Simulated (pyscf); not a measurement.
This saddle point was located with ωB97X-D3(BJ)/def2-SVP in PySCF.

```xyz
9

Se     0.2726    -1.2558     0.5657
H     -1.2408    -0.2852     0.5147
H      0.9328    -2.3393     1.3429
C     -0.3993     0.6651    -1.1568
C     -1.5444     0.6604    -0.3530
H      0.4386     1.3365    -0.9520
H     -0.3392     0.0635    -2.0674
H     -2.4616     0.2329    -0.7765
H     -1.6861     1.5024     0.3357
```
Charge 0, spin multiplicity 1.

Surface: singlet, charge 0. Lowest wavenumbers (cm⁻¹): 1212i, 258, 307, 371, 436.

**Question.** Name the species on either side of this saddle.

**Answer.** H₂Se (SMILES [SeH2]) + H₂C=CH₂ (SMILES C=C) ⇌ H₃C–CH₂–SeH (SMILES CC[SeH]), an addition across the C=C double bond read from left to right: H–Se broken and C–Se, C–H formed. At CCSD(T)/def2-TZVPP + ΔMP2(QZVPP) it lies +1.81 eV from the left side and +2.87 eV from the right (each side as separated species at their lowest minima found). On the product side the descent stops at a structure of the same molecule, most likely near-eclipsed about C–C and not a true minimum, 0.15 eV over the lowest minimum found and 3.02 eV under the saddle at ωB97X-D3(BJ)/def2-TZVP. At ωB97X-D3(BJ)/def2-TZVP the barrier from the separated species on the left is 1.93 eV. One saddle was located; it need not be the lowest between these sides. The CCSD(T) − MP2 part came from the unnamed code, without density fitting, on the same reference. The frozen core leaves the outer d or s,p core shells of the metals and heavy elements correlated in the MP2 and CC values, and def2-TZVPP describes them poorly, which can shift differences by a few kcal/mol. Elements up to Kr have no core potential and no relativistic terms here.
